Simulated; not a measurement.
Breaking the F1–H2 bond in HF (multiplicity 1 held). Energies count from the point at 0.925 Å.


R- and RO- levels are restricted; in cc, def2 and unpolarised 6-31G sets they are followed outwards from rest. Unrestricted levels (U-) break spin symmetry where that is lower. Active spaces are followed from rest. Curves can end on different states.

Cores are frozen in the correlated methods.

The values were computed with Gaussian orbitals. Each number belongs to the level named beside it.

Energies in kJ/mol.

| R (Å) | U-HF/cc-pVTZ | U-PBE/cc-pVTZ | R-wB97X-V/cc-pVTZ | FIC-MRCISD+Q on CASSCF(8,5)/cc-pVTZ |
|---|---|---|---|---|
| 0.740 | 127 | 162 | 153 | 149 |
| 0.832 | 15 | 33 | 28 | 26 |
| 0.925 | 0 | 0 | 0 | 0 |
| 1.017 | 35 | 17 | 22 | 24 |
| 1.109 | 94 | 58 | 69 | 72 |
| 1.248 | 200 | 138 | 158 | 162 |
| 1.387 | 297 | 222 | 251 | 252 |
| 1.618 | 366 | 349 | 395 | 381 |
| 1.849 | 388 | 444 | 515 | 469 |
| 2.126 | 396 | 504 | 628 | 527 |
| 2.496 | 399 | 542 | 739 | 557 |
| 2.958 | 400 | 563 | 833 | 567 |
| 3.698 | 400 | 575 | 920 | 569 |

Doubts at one or more of the structures used: a spin-contaminated determinant (U-HF/cc-pVTZ, U-PBE/cc-pVTZ); a restricted determinant that unrestricted orbitals would lower (R-wB97X-V/cc-pVTZ).
